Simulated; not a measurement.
Job for the program: R-CCSD(T)/aug-cc-pV(T+d)Z on SiH4 (SMILES [SiH4]) with ghost functions, monomers drawn apart or pushed together. Files ending in .json are basis or fitting sets from the Basis Set Exchange.

Input:
```yaml
crystal:
  periodic: [false, false, false]
  atoms:
    - {symbol: Si, position_ang: [-0.07705082, -0.07570141, 6.55197839]}
    - {symbol: H, position_ang: [1.15814415, 0.61198423, 6.11432069]}
    - {symbol: H, position_ang: [-0.11044164, -0.12982938, 8.03132162]}
    - {symbol: H, position_ang: [-0.09687483, -1.45281821, 6.01036762]}
    - {symbol: H, position_ang: [-1.25932246, 0.66722685, 6.06158510]}
basis:
  gaussian:
    orbitals: aug-cc-pV_T+d_Z.json
    ghost_atoms:
      - {symbol: N, position_ang: [0.06952920, 0.16398241, -0.00728442]}
      - {symbol: H, position_ang: [-0.74419316, 0.64333838, 0.35970385]}
      - {symbol: H, position_ang: [0.03778779, -0.79277051, 0.32469213]}
      - {symbol: H, position_ang: [0.89048827, 0.60125531, 0.39447269]}
magnetization: {spin_polarized: false}
correlation: {method: ccsd_t, electrons: outside_noble_gas}
scf: {lower_state_search: off}
```

The log:

```
WARN dft: RAYON_NUM_THREADS=1 ignored (pool sized by the plan → 1); use --threads N
Functional definition: HF
these checks for a lower state are left out or cut short: stability, starts, cluster_reference, orbital_swaps, neighbouring_geometries, increment
integrals: 1.73 GiB planned
1451 factors; integrals over basis functions are off by at most 1.5e-3 eV
mean field: 0.67 GiB planned
mean field evaluation 1: about -7925.0111 eV, gradient 1.0e1 eV
mean field evaluation 2: about -7925.0113 eV, gradient 1.0e1 eV
mean field evaluation 4: about -7925.6913 eV, gradient 3.7e-1 eV
mean field evaluation 8: about -7925.6921 eV, gradient 3.8e-5 eV
mean field -7925.69209419 eV, -291.2638122345 hartree, gradient 2.3e-6 eV, S^2 0.000000; 0 other end points of the search recorded, 0 dependent functions left out
5 core orbitals not correlated
reference -7925.69209419 eV, -291.2638122345 hartree; 4, 4 occupied and 253, 253 virtual orbitals, 1451 factors
second order -3.96145838 eV of doubles, -0.00000000 eV of singles
coupled cluster: 1.84 GiB planned
cycle   1  -4.54091381 eV  change   -5.8e-1 eV  update   5.4e-2
cycle   2  -4.75781033 eV  change   -2.2e-1 eV  update   1.9e-2
cycle   3  -4.76325644 eV  change   -5.4e-3 eV  update   4.4e-3
cycle   4  -4.76152978 eV  change    1.7e-3 eV  update   1.5e-3
cycle   5  -4.76120636 eV  change    3.2e-4 eV  update   4.4e-4
cycle   6  -4.76119887 eV  change    7.5e-6 eV  update   1.0e-4
cycle   7  -4.76121162 eV  change   -1.3e-5 eV  update   2.4e-5
cycle   8  -4.76121629 eV  change   -4.7e-6 eV  update   5.9e-6
perturbative correction -0.10925223 eV, -0.0040149452 hartree
Total energy: -7930.56256271 eV, -291.4427986511 hartree
Checks for a lower state left out: stability, starts, cluster_reference, orbital_swaps, neighbouring_geometries, increment
```

The run converged.

Cost: around 4 core-minutes (rough).
